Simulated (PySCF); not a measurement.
**SiO (SMILES O=[Si]) at CISD/STO-3G**

What is the vertical ionisation energy of SiO at CISD/STO-3G? 

The results are computed with PySCF 2.14.0.

32 further runs of the same task are left out: 14 that didn't finish, 18 set aside as unsound or not needed.

### 1 The structure to begin with

The species is SiO (2 atoms), meant as a singlet with charge 0. SMILES: `O=[Si]`. The coordinates come from a PBE0-D4/def2-TZVP relaxation.

Bond lengths: O1–Si2 1.509 Å.

### 2 The energy at CISD/STO-3G

start.xyz reads:

```xyz
2

O     -0.640700     0.231500    -0.324000
Si     0.640700    -0.231500     0.324000
```

job.py reads:

```python
# O=[Si]
from pyscf import gto, ci

system = gto.Mole()
system.atom = 'start.xyz'
system.max_memory = 1860
system.verbose = 3
system.basis = 'sto-3g'
system.spin = 0
system.build()

calc0 = system.RHF()
calc0.conv_tol = 1e-10
calc0.kernel()
if not calc0.converged:
    calc0 = calc0.newton().run(calc0.mo_coeff, calc0.mo_occ)

cisd = ci.CISD(calc0, frozen=6)
cisd.kernel()
etot = cisd.e_tot
print('Final energy', etot)
```

Run with:

```bash
$ OMP_NUM_THREADS=1 python job.py
```

Log:

```text
converged SCF energy = -359.398458184056
E(RCISD) = -359.5265858487906  E_corr = -0.1281276647345494
Final energy -359.5265858487906
```

Run time: 0.76 s. Hardware: 1 thread of Arm Neoverse V1, shared host; peak memory 0.12 GiB.

### 3 The doublet cation

input.py reads:

```python
from pyscf import gto, ci

mol = gto.Mole()
mol.atom = [
    ('O', (-0.640700, 0.231500, -0.324000)),
    ('Si', (0.640700, -0.231500, 0.324000)),
]
mol.basis = 'sto-3g'
mol.spin = 1
mol.max_memory = 1860
mol.charge = 1
mol.verbose = 3
mol.build()

myscf = mol.UHF()
myscf.conv_tol = 1e-10
myscf.kernel()
if not myscf.converged:
    myscf = myscf.newton().run(myscf.mo_coeff, myscf.mo_occ)

cisd = ci.CISD(myscf, frozen=6)
cisd.kernel()
energy = cisd.e_tot
print('Final energy', energy)
```

Run with:

```bash
$ OMP_NUM_THREADS=1 python input.py
```

Log:

```text
converged SCF energy = -359.162559160775  <S^2> = 0.79073625  2S+1 = 2.0403296
E(UCISD) = -359.2684882360157  E_corr = -0.1059290752403037
Final energy -359.2684882360157
```

Wall time 0.82 s (1 thread of Arm Neoverse V1, shared host); peak memory 0.12 GiB.

### 4 Results

At CISD/STO-3G, 6 core orbitals frozen:

```
                                                                  quantity          value
                                                 singlet SiO: total energy  -359.52659 Eh
                         singlet SiO: dipole moment (Hartree–Fock density)         1.90 D
                          singlet SiO: HOMO energy (Hartree–Fock orbitals)       -7.67 eV
                          singlet SiO: LUMO energy (Hartree–Fock orbitals)        7.97 eV
                        singlet SiO: HOMO–LUMO gap (Hartree–Fock orbitals)       15.65 eV
                  singlet SiO: correlation energy (6 core orbitals frozen)     -128.1 mEh
                                              doublet cation: total energy  -359.26849 Eh
doublet cation: HOMO energy (Hartree–Fock orbitals) (highest over α and β)      -19.26 eV
 doublet cation: LUMO energy (Hartree–Fock orbitals) (lowest over α and β)       -4.76 eV
               doublet cation: correlation energy (6 core orbitals frozen)     -105.9 mEh
                         doublet cation: ⟨S²⟩ of the reference determinant          0.791
                        vertical ionisation energy (to the doublet cation)       7.023 eV
```

The vertical ionisation energy comes to 7.02 eV (678 kJ/mol). In a minimal basis such a difference can be off by several eV, whatever the method.
